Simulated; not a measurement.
**Molecular dynamics of CH₆BCl**

The input (input.yaml):

```yaml
crystal:
  periodic: [false, false, false]
  atoms:
    - { symbol: B, position_ang: [0.004979, -0.333093, -0.042404] }
    - { symbol: H, position_ang: [0.241403, 0.437064, 0.974215] }
    - { symbol: H, position_ang: [1.044277, -0.567062, -0.594423] }
    - { symbol: C, position_ang: [-1.36746, -0.037132, -0.742061] }
    - { symbol: H, position_ang: [-1.617638, -0.829407, -1.466574] }
    - { symbol: H, position_ang: [-2.210645, 0.071104, -0.043057] }
    - { symbol: H, position_ang: [-1.280111, 0.904745, -1.314223] }
    - { symbol: Cl, position_ang: [-0.231992, -2.028992, 1.326306] }
    - { symbol: H, position_ang: [0.071485, -0.540926, 1.431222] }
basis:
  gaussian: { orbitals: def2-SVP }
hamiltonian:
  xc: b3lyp
  dispersion: d4
md:
  timestep: 0.5
  n_steps: 200
  ensemble: nve
  temperature: 300.0
  initial_velocities: maxwell_boltzmann
  seed: 6725
```

Command:

```bash
$ dft run input.yaml --threads 2 --pin off --max-ram 3072MiB --backend cpu --events-out ev --progress --plain --runs-dir out
```

It starts at the highest image of a converged band. Of that band: The profile has 2 maxima (images 2, 4) with wells between them (image 3): this band takes more than one step, which may be the mechanism or a detour left from its start path. A vibrational analysis at the climbing image gives one clearly imaginary mode, 770i cm⁻¹: a first-order saddle point.

Output, in part (step lines, the closing report, with atoms numbered from 0):

```
md step     0: t =     0.00 fs  T =   300.0 K  F+E_penalty+E_count = -14328.57129343 eV  E_kin = 0.271446 eV  conserved = -14328.29984743 eV  (24 SCF iters)
[... lines left out ...]
Total energy: -14328.67380160 eV, -526.5690498848 hartree
Atom 0 at     0.105456     0.637898    -0.973902 Å, force    -0.323445     1.097322     0.859950 eV/Å
Atom 1 at     0.524945     1.441398    -0.123024 Å, force    -0.425712    -0.403133    -0.393803 eV/Å
Atom 2 at     0.935669     0.133533    -1.622782 Å, force     0.675957    -0.572654    -0.602320 eV/Å
Atom 3 at    -1.405326     0.272414    -1.104197 Å, force     0.774293    -0.057671    -0.546442 eV/Å
Atom 4 at    -1.645795    -0.302920    -2.026058 Å, force    -0.009634    -0.187343     0.690697 eV/Å
Atom 5 at    -1.501485    -0.283688    -0.146186 Å, force    -0.428174    -0.386412    -0.225364 eV/Å
Atom 6 at    -2.097864     1.107198    -1.044305 Å, force    -0.258607     0.480218     0.256991 eV/Å
Atom 7 at    -0.249099    -2.413963     1.766231 Å, force     0.052226    -0.169425     0.189869 eV/Å
Atom 8 at     0.008603    -3.182635     2.782631 Å, force    -0.056903     0.199097    -0.229577 eV/Å
Dipole moment:    -0.085720    -0.239447     0.244523 e Å
```

The steps, from the saved trajectory:

| time (fs) | T (K) | potential energy less start (eV) | conserved less start (meV/atom) |
| --- | --- | --- | --- |
| 0 | 300 | 0.000 | 0.00 |
| 3 | 174 | 0.115 | 0.13 |
| 6 | 197 | 0.094 | 0.05 |
| 9 | 225 | 0.069 | 0.10 |
| 12 | 314 | -0.012 | 0.06 |
| 15 | 342 | -0.038 | 0.04 |
| 18 | 303 | -0.001 | 0.12 |
| 21 | 426 | -0.113 | 0.03 |
| 24 | 454 | -0.138 | 0.10 |
| 27 | 518 | -0.197 | 0.01 |
| 30 | 433 | -0.119 | 0.13 |
| 33 | 540 | -0.217 | 0.01 |
| 36 | 553 | -0.228 | 0.09 |
| 39 | 580 | -0.253 | 0.03 |
| 42 | 497 | -0.178 | 0.09 |
| 45 | 512 | -0.192 | 0.05 |
| 48 | 537 | -0.214 | 0.07 |
| 51 | 539 | -0.216 | 0.07 |
| 54 | 518 | -0.197 | 0.05 |
| 57 | 493 | -0.174 | 0.08 |
| 60 | 512 | -0.191 | 0.05 |
| 63 | 485 | -0.166 | 0.07 |
| 66 | 477 | -0.159 | 0.06 |
| 69 | 462 | -0.146 | 0.09 |
| 72 | 475 | -0.158 | 0.05 |
| 75 | 451 | -0.136 | 0.07 |
| 78 | 461 | -0.145 | 0.06 |
| 81 | 456 | -0.141 | 0.09 |
| 84 | 480 | -0.162 | 0.03 |
| 87 | 430 | -0.117 | 0.09 |
| 90 | 440 | -0.126 | 0.05 |
| 93 | 416 | -0.104 | 0.09 |
| 96 | 449 | -0.134 | 0.03 |
| 99 | 394 | -0.084 | 0.11 |

All steps were run. The conserved energy stayed within 0.14 meV per atom of its start (net change 0.072 meV per atom), so the integration is sound. The kinetic energy rose, since the run started high on the potential surface and went downhill. It ends in pieces (CH5B + ClH), so much of that is their flight and rotation, not heat. A run of 0.1 ps of so small a system gives no equilibrium averages. The orbitals stay closed-shell, which can raise the energy where a bond breaks towards radicals; this wasn't checked here.

Between its relaxed ends the band would form B1–Cl8, H2–H9 and break B1–H2, Cl8–H9. These pairs go: B1–Cl8 2.19 → 4.12 Å, H2–H9 1.09 → 5.49 Å, B1–H2 1.30 → 1.24 Å, Cl8–H9 1.52 → 1.30 Å. In the last frame they stand as before the step (other bonds may differ from the relaxed reactants and products). It ends as CH5B + ClH. Pairs count as bonded within 1.25 times the sum of covalent radii (0.12 Å more for H–H).

Last frame:

```xyz
9
Properties=species:S:1:pos:R:3
B 0.105 0.638 -0.974
H 0.525 1.441 -0.123
H 0.936 0.134 -1.623
C -1.405 0.272 -1.104
H -1.646 -0.303 -2.026
H -1.502 -0.284 -0.146
H -2.098 1.107 -1.044
Cl -0.249 -2.414 1.766
H 0.009 -3.183 2.783
```

The run took 4.3 min on 2 threads of Arm Neoverse V1, on a shared host, peak memory 0.16 GiB.
